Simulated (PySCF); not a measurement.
The vertical singlet excitations below were computed for one of the candidates. Theory: PySCF, TDDFT CAM-B3LYP/def2-SVPD, vertical, gas phase, core orbitals frozen in the response. Geometries: PBE0-D3(BJ)/def2-SVP, one conformer each.

```tsv
state	ν̃ (cm⁻¹)	f	main configurations (H = HOMO, L = LUMO)
S1	55280	0.239	H→L (79%), H→L+1 (11%)
S2	55430	0.126	H→L+1 (72%), H→L (17%), H→L+2 (8%)
S3	60410	0.0005	H-1→L (84%)
S4	60980	0.0048	H→L+2 (74%), H→L+1 (13%)
S5	63140	0.0000	H→L+3 (95%)
S6	65330	0.0021	H-2→L (87%)
S7	67180	0.018	H→L+4 (83%)
S8	68620	0.0003	H→L+7 (87%)
S9	69590	0.020	H-3→L (53%), H-1→L+1 (27%), H-1→L (10%)
S10	70290	0.057	H-1→L+1 (61%), H-3→L (30%)
```

Question: Which structure fits? All have the formula C5H8.
A. `C=CC(=C)C`
B. `C=C1CCC1`
C. `C1C[C@H]2C[C@@H]12`

Answer: B. Its S1 lies at 6.85 eV; the nearest of the others has S1 at 7.31 eV. S1 is HOMO→LUMO (79%), HOMO→LUMO+1 (11%). Löwdin shares by element: HOMO carbon 82% or more (atoms not listed hold the other 18%); LUMO carbon 61% or more (atoms not listed hold the other 39%). At the same level the other candidates give, for their lowest levels:
- `C1C[C@H]2C[C@@H]12`: 7.31 eV (f 0.003); 7.71 eV (f 0.005); 7.98 eV (f 0.072); 7.99 eV (f 0.000); 8.06 eV (f 0.014); T1 7.18 eV; HOMO -8.75, LUMO 1.61 eV
- `C=CC(=C)C`: 5.84 eV (f 0.629); 6.59 eV (f 0.001); 7.25 eV (f 0.024); 7.29 eV (f 0.018); 7.35 eV (f 0.001); T1 3.21 eV; HOMO -7.96, LUMO 0.26 eV
Triplets come from the Tamm–Dancoff approximation.

Run times: 3 timed runs behind this (TDDFT CAM-B3LYP/def2-SVPD; inputs of 13 atoms) took 31 to 53 s of wall time each, on one thread of Intel Xeon Platinum 8488C (where recorded). Some hosts were shared with other jobs.
